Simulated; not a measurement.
in.yaml

```yaml
crystal:
  periodic: [false, false, false]
  atoms:
    - {symbol: Ag, position_ang: [-0.129995, 0.001460, 0.000428]}
    - {symbol: C, position_ang: [0.886717, -0.002162, 0.000357]}
    - {symbol: H, position_ang: [1.100103, -0.568989, -0.002266]}
    - {symbol: H, position_ang: [1.152748, 0.226649, 0.478238]}
    - {symbol: H, position_ang: [1.092836, 0.211886, -0.526039]}
basis:
  gaussian: {orbitals: def2-SVP, point_charges: [{charge: -1.00, position_ang: [6.675, 0.222, -0.546]}]}
magnetization: {spin_polarized: false}
hamiltonian: {xc: hf}
scf: {lower_state_search: off}
output: {orbitals: {seedname: orbitals}}
```

```sh
$ dft run in.yaml --threads 1 --pin off --events-out ev --progress --plain --max-ram 2393MiB
```

Q: How does this run end?

A: Converged. The input was made wrong on purpose (coordinates in the wrong unit), so the run isn't a sound calculation of what was asked.
```
these checks for a lower state are left out or cut short: stability, starts, cluster_reference, orbital_swaps, neighbouring_geometries, increment
625 factors; integrals over basis functions are off by at most 4.6e-4 eV
mean field evaluation 1: about -4949.2807 eV, gradient 7.0e1 eV
mean field evaluation 2: about -4949.2995 eV, gradient 7.0e1 eV
mean field evaluation 4: about -4957.9653 eV, gradient 4.2e0 eV
mean field evaluation 8: about -4958.0624 eV, gradient 1.6e-1 eV
mean field -4958.06261124 eV, -182.2054402675 hartree, gradient 5.5e-6 eV, S^2 0.000000; 0 other end points of the search recorded, 0 dependent functions left out
reference -4958.06261124 eV, -182.2054402675 hartree; 14, 14 occupied and 46, 46 virtual orbitals, 625 factors
Total energy: -4958.06261124 eV, -182.2054402675 hartree
Checks for a lower state left out: stability, starts, cluster_reference, orbital_swaps, neighbouring_geometries, increment
```

The calculation behind this (5 atoms in its input) needed 1.3 s (wall time) on one thread of AMD EPYC. The host was shared with other jobs. The program was a development build.
